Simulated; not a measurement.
# BH₂− (singlet): inputs that go wrong at scale of all distances = 1.471

3 inputs are run for BH₂− (singlet) as typed; the log has to tell whether the result can be used and what must change.

Method: the settings change from run to run; program: unnamed code, Gaussian basis.

14 further runs of the same task are left out: 9 that didn't finish, 5 set aside as unsound or not needed.

### Step 1. The geometry

The geometry derives from a PBE0/def2-TZVPD stationary point (not a proven minimum). All distances are scaled together.

3 atoms, charge -1, spin multiplicity 1.

Atoms are counted from 1 here; the program's logs count them from 0.

No contacts short enough for the rule that draws bonds.

### Step 2. Try 1

Input file in.yaml:

```yaml
crystal:
  periodic: [false, false, false]
  atoms:
    - {symbol: B, position_ang: [0.000000, -0.181475, 0.000000]}
    - {symbol: H, position_ang: [0.000000, 0.973234, -1.425511]}
    - {symbol: H, position_ang: [0.000000, 0.973234, 1.425511]}
basis:
  gaussian: {orbitals: def2-mTZVP}
total_charge: -1
correlation: {method: fic_mrcisd_q, electrons: outside_noble_gas, active_space: {window: {electrons: 2, orbitals: 2}}}
magnetization: {spin_polarized: true, initial_magnetization: 0}
```

On the command line:

```bash
$ dft run in.yaml --threads 1 --pin off --events-out ev --progress --plain --max-ram 2393MiB
```

Output:

```text
Error: invalid value for `correlation.active_space`: it starts from restricted Hartree–Fock orbitals; set hamiltonian.xc: hf without magnetization.spin_polarized
```

Wall time 0.03 s (1 thread of Arm Neoverse V1, shared host).

Diagnosis: The run was refused. An active space is asked on unrestricted orbitals. To mend it, drop spin_polarized: true.

### Step 3. Try 2

Input file in.yaml:

```yaml
crystal:
  periodic: [false, false, false]
  atoms:
    - {symbol: B, position_ang: [0.000000, -0.181475, 0.000000]}
    - {symbol: H, position_ang: [0.000000, 0.973234, -1.425511]}
    - {symbol: H, position_ang: [0.000000, 0.973234, 1.425511]}
basis:
  gaussian: {orbitals: "6-31G*"}
total_charge: -1
hamiltonian: {xc: r2scan}
correlation: {active_space: {window: {electrons: 2, orbitals: 2}}}
accuracy: high
scf: {omitted_lower_state_checks: [cluster_reference]}
```

The command is unchanged.

Output:

```text
Error: invalid value for `correlation.active_space`: it starts from restricted Hartree–Fock orbitals; set hamiltonian.xc: hf without magnetization.spin_polarized
```

Wall time 0.03 s (1 thread of Arm Neoverse V1, shared host).

What is wrong: The run was refused. An active space is asked on a functional's orbitals. Fix: start from Hartree-Fock.

### Step 4. Try 3

Input file in.yaml:

```yaml
crystal:
  periodic: [false, false, false]
  atoms:
    - {symbol: B, position_ang: [0.000000, -0.181475, 0.000000]}
    - {symbol: H, position_ang: [0.000000, 0.973234, -1.425511]}
    - {symbol: H, position_ang: [0.000000, 0.973234, 1.425511]}
basis:
  gaussian: {orbitals: "6-31G*"}
total_charge: -1
correlation: {active_space: {ras: {orbitals: [4, 0, 15], electrons: 8, max_holes: 2, max_particles: 2}, fixed_orbitals: true}}
scf: {lower_state_search: light}
nroots: 3
output: {forces: true}
```

Launched as before.

Output:

```text
Error: YAML parse error: error: line 12 column 1: unknown field `nroots`, expected one of crystal, accuracy, basis, kpoints, hamiltonian, magnetization, projection, total_charge, correlation, batch, efield, external_charges, scf, relax, neb, saddle, md, ramp, phonons, dielectric, real_time, elastic, magnetic_configurations, gw, evaluate, workflow, output, checkpoint, execution
  --> <input>:12:1
   |
10 | correlation: {active_space: {ras: {orbitals: [4, 0, 15], electron…
11 | scf: {lower_state_search: light}
12 | nroots: 3
   | ^ unknown field `nroots`, expected one of crystal, accuracy, basis, kpoints, hamiltonian, magnetization, projection, total_charge, correlation, batch, efield, external_charges, scf, relax, neb, saddle, md, ramp, phonons, dielectric, real_time, elastic, magnetic_configurations, gw, evaluate, workflow, output, checkpoint, execution
13 | output: {forces: true}
   |
```

It took 0.03 s on 1 thread of Arm Neoverse V1, shared host.

What is wrong: The run was refused. The input holds a key that the program doesn't read here. Cure: remove it or spell it as the reference does.

### Step 5. Summary

```csv
try,level,ended,cause,time
1,"MRCISD+Q(2,2)/def2-mTZVP",refused,an active space is asked on unrestricted orbitals,0.03 s
2,"CASSCF(2,2)/6-31G*",refused,an active space is asked on a functional's orbitals,0.03 s
3,CISD/6-31G*,refused,the input holds a key that the program doesn't read here,0.03 s
```

3 refused.
